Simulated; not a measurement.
# Structure relaxation of CrAs2

Level of theory: DFT PBE, scalar-relativistic, plane waves, PAW. Cutoff 420 eV, Γ-centred k mesh, Gaussian smearing, collinear spin, first started from parallel moments.

The start puts CrAs2 on the fluorite structure type (Fm-3m, No. 225), with Cr in place of Ca, As in place of F, at a guessed volume.

```
Cr As
1.0
     0.00000    2.82122    2.82122
     2.82122    0.00000    2.82122
     2.82122    2.82122    0.00000
Cr As
1 2
Direct
  0.00000 0.00000 0.00000
  0.25000 0.25000 0.25000
  0.75000 0.75000 0.75000
```

Cell and atoms relax at zero pressure; the relaxation can't lower the symmetry of the start. After a coarse first stage the cell is made exact in the group found at 0.06 Å.

Energies over the elements count from the elements' standard structures at the same level, with no empirical corrections.

(1) Describe the relaxed structure.

(2) What are its volume, energy, gap and moment?

## Answers

(1) It keeps Fm-3m (No. 225). The result has the fluorite structure. Conventional cell: a = 5.998 Å. Cr is coordinated by 8 As at 2.60 Å; around As lie 4 Cr at 2.60 Å and 6 As at 3.00 Å.

```cif
data_structure
_symmetry_space_group_name_H-M 'Fm-3m'
_symmetry_Int_Tables_number 225
_cell_length_a 5.9978
_cell_length_b 5.9978
_cell_length_c 5.9978
_cell_angle_alpha 90.000
_cell_angle_beta 90.000
_cell_angle_gamma 90.000
_cell_volume 215.76
loop_
_atom_site_label
_atom_site_type_symbol
_atom_site_symmetry_multiplicity
_atom_site_Wyckoff_symbol
_atom_site_fract_x
_atom_site_fract_y
_atom_site_fract_z
_atom_site_occupancy
Cr1 Cr 4 a 0.00000 0.00000 0.00000 1
As1 As 8 c 0.25000 0.75000 0.75000 1
```

(2) The volume per atom is 17.98 Å³. The density is 6.21 g/cm³, the energy over the elements is 0.09 eV/atom and the gap on the 14×14×14 mesh is 0 eV (a metal). The net moment per atom is 0.78 μB. The largest site moment is 2.21 μB.

The final run used a 14×14×14 mesh on its 3-atom cell and 0.10 eV smearing. The k mesh leaves about 4 meV/atom of noise in metals. Symmetry constrained the relaxation, so the result can be a saddle point. The steps took of the order of 70 core-seconds in all.

Cost: 3 runs of about 1.2 core-minutes in all, on Intel Xeon Platinum 8488C (Sapphire Rapids) (shared hosts).